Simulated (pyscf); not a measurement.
`[NH][AlH2]` [doublet] + `[CH4]` → `[NH2][AlH2]` + `[CH3]` [doublet] (hydrogen abstraction; doublet surface; C–H broken, H–N formed). Optimised with ωB97X-D3(BJ)/def2-SVP in PySCF. Energies in kcal/mol from the separated reactants.

| level | barrier | reaction energy |
|---|---|---|
| ωB97X-D3(BJ)/def2-TZVP | 9.5 | -8.3 |
| PBE/def2-TZVP | 3.6 | -8.4 |
| r²SCAN/def2-TZVP | 6.3 | -9.3 |
| PBE0-D3(BJ)/def2-TZVP | 6.6 | -9.1 |
| M06-2X/def2-TZVP | 9.7 | -9.5 |
| ωB97M-D3(BJ)/def2-TZVP | 10.4 | -8.8 |

The functionals in the table span 6.8 kcal/mol in this barrier, from PBE to ωB97M-D3(BJ)/def2-TZVP. [HN–AlH₂]• lies 30.0 kcal/mol over its isomer [H₂N–AlH]• (electronic energy, ωB97M-D3(BJ)/def2-TZVP). This is the saddle that the search found; another between the same sides may lie lower. The angle at the transferred H is 180°.
